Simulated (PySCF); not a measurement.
Molecule: SMILES C(C)PCC, C4H11P.

Geometry (Å), atoms numbered from 1 in this order:
```xyz
16

C     2.6083    0.2418   -0.4354
C     1.2640   -0.4698   -0.3830
P     0.0375    0.4096    0.7084
C    -1.5225   -0.4973    0.2465
C    -2.7709    0.1780    0.7958
H     3.0313    0.3761    0.5724
H     3.3379   -0.3268   -1.0322
H     2.5163    1.2411   -0.8901
H     0.8500   -0.6034   -1.3961
H     1.3875   -1.4802    0.0433
H    -0.1657    1.5435   -0.1430
H    -1.4252   -1.5128    0.6674
H    -1.5883   -0.6145   -0.8481
H    -2.7231    0.2808    1.8912
H    -2.8994    1.1880    0.3752
H    -3.6764   -0.3989    0.5523
```

Geometry PBE0-D3(BJ)/def2-SVP throughout; GIAO in PySCF 2.14.0 with density-fitted response routines, gas phase, one conformer, non-relativistic; equivalent atoms averaged; functional PBE0.

For orientation, STO-3G gives these absolute shieldings σ: C2/C4 213.5, C1/C5 215.3, P3 588.0, H11 31.77, H6/H7/H8/H14/H15/H16 31.90, H9/H10/H12/H13 32.11 ppm.

A run gave: C2/C4 174.8, C1/C5 180.9, P3 439.7, H11 28.68, H6/H7/H8/H14/H15/H16 30.80, H9/H10/H12/H13 30.43 ppm (absolute shieldings σ).

Q: Which basis set was used in that run?
A. 6-31G*
B. 6-311+G(2d,p)
C. def2-SVP
D. 6-31G
E. def2-TZVP

A: A. P3 tells them apart best: 6-31G* gives 439.7, def2-SVP gives 453.9, def2-TZVP gives 358.0, 6-311+G(2d,p) gives 375.1, 6-31G gives 474.2 ppm.

Wall time of the runs with 16 atoms in the input: PBE0/STO-3G NMR shielding, 2.8 s; PBE0/6-31G NMR shielding, 5.5 s; PBE0/6-31G* NMR shielding, 7.1 s; PBE0/def2-SVP NMR shielding, 9.4 s; PBE0/6-311+G(2d,p) NMR shielding, 19 s; PBE0/def2-TZVP NMR shielding, 23 s. They ran on one thread of Arm Neoverse V2. The times give a sense of scale, and aren't a controlled comparison. The hosts were shared with other jobs, which can slow a run.
